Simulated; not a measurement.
Geometry (Å), basis cc-pVTZ:
```xyz
5

C     -0.01075     0.64444    -0.00021
C      1.14149    -0.05704     0.00113
F     -1.11823    -0.31777    -0.00099
H      1.19675    -1.15149     0.00152
H      2.08287     0.48704     0.00188
```

Output of a run of the program:

```
Functional definition: HF
integrals: 0.04 GiB planned
263 factors; integrals over basis functions are off by at most 9.7e-1 eV
303 factors; integrals over basis functions are off by at most 7.0e-1 eV
mean field: 0.16 GiB planned
mean field evaluation 1: about -4795.5296 eV, gradient 2.7e1 eV
mean field evaluation 2: about -4796.9099 eV, gradient 1.6e1 eV
mean field evaluation 4: about -4797.3678 eV, gradient 7.5e-1 eV
mean field evaluation 8: about -4797.3708 eV, gradient 1.6e-6 eV
mean field -4797.37082355 eV, -176.3001259908 hartree, gradient 1.6e-6 eV, S^2 0.000000; 0 other end points of the search recorded, 0 dependent functions left out
3 core orbitals not correlated
reference -4797.37082355 eV, -176.3001259908 hartree; 9, 9 occupied and 106, 106 virtual orbitals, 303 factors
second order -15.79327393 eV of doubles, -0.00000000 eV of singles
Total energy: -4813.16409748 eV, -176.8805181028 hartree
```

Write an input that produces this run.

Several could match; the one computed here: 
```yaml
crystal:
  periodic: [false, false, false]
  atoms:
    - {symbol: C, position_ang: [-0.01075073, 0.64443952, -0.00020773]}
    - {symbol: C, position_ang: [1.14148505, -0.05703999, 0.00113003]}
    - {symbol: F, position_ang: [-1.11822560, -0.31777191, -0.00099264]}
    - {symbol: H, position_ang: [1.19675056, -1.15149369, 0.00151889]}
    - {symbol: H, position_ang: [2.08287389, 0.48704365, 0.00188105]}
basis:
  gaussian:
    orbitals: cc-pVTZ
    fitting: {mean_field: def2-universal-jkfit, correlation: cc-pVTZ-RIFIT.json}
total_charge: -1
magnetization: {spin_polarized: false}
correlation: {method: mp2, electrons: outside_noble_gas}
``` A basis named .json is the Basis Set Exchange file of that set.

Keys are those of the program.
